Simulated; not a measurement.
**Ga–Al–OH⁺, triplet in cc-pVDZ: errors against UCCSDT(Q)**

Geometry: that of the Ga–Al–OH, quartet, kept fixed.

```yaml
atoms:
  - { symbol: Ga, position_ang: [0.0000, 0.0000, -2.7940] }
  - { symbol: Al, position_ang: [0.0000, 0.0000, -0.4812] }
  - { symbol: O, position_ang: [0.0000, 0.0000, 1.1648] }
  - { symbol: H, position_ang: [0.0000, 0.0000, 2.1104] }
```

Basis cc-pVDZ. Only valence electrons are correlated (noble-gas cores and the filled d shells of p-block atoms frozen), which leaves 12 electrons in 44 orbitals. R marks a restricted (for open shells ROHF) determinant, U an unrestricted one. Active spaces: frontier = (10e, 10o) about the gap. No spin–orbit coupling is included, and no scalar relativity.

Full CI isn't at hand for all of this; UCCSDT(Q) serves as the reference, and is uncertain by about the last step of the cluster series. The frozen core follows each run's orbitals, which can shift R against U totals by a few meV for light atoms and by up to 0.1 eV past Ca.

The UHF ⟨S²⟩ is 2.016, the T1 diagnostic (RCCSD) is 0.0286 and the largest doubles amplitude (RCCSD) is 0.080. The T1 diagnostic (UCCSD) is 0.0223.

```csv
level,E − E(RHF) (eV)
UHF,-0.0999
UMP2,-6.8995
UCCSD,-7.4215
UCCSD(T),-7.6056
```

Problem. Estimate how far UCCSDT(Q) in cc-pVDZ lies from UCCSD(T). The table doesn't fix it; the size of (T) and the diagnostics are the guide.

Solution. UCCSDT(Q) in cc-pVDZ lies 1.77 mEh below UCCSD(T), which is 26 % of the (T) step (-6.77 mEh). The diagnostics give no warning, yet the rest is a sizeable part of (T). The miss exceeds 1 kcal/mol.

The other levels:

```csv
level,E − E(UCCSDT(Q)) (mEh),share of correlation (%),wall time
UCCSDT,0.84,99.70,–
```

The correlation energy at UCCSDT(Q), counted from RHF, is -7.654 eV. That run took 58 s on 1 thread of Arm Neoverse V2, shared host.

Run but not shown, since their state or frozen core can't be matched to the reference's or they repeat it: RHF, RMP2, RCCSD, RCCSD(T), BCCD(T), RCCSDT, RCCSDT(Q), CASSCF (frontier space), NEVPT2 (frontier space).

Times hold each run's SCF and search for its determinant on a shared host, so for small cases they say little of a method's own cost; they ran on 1 thread of Arm Neoverse V2.
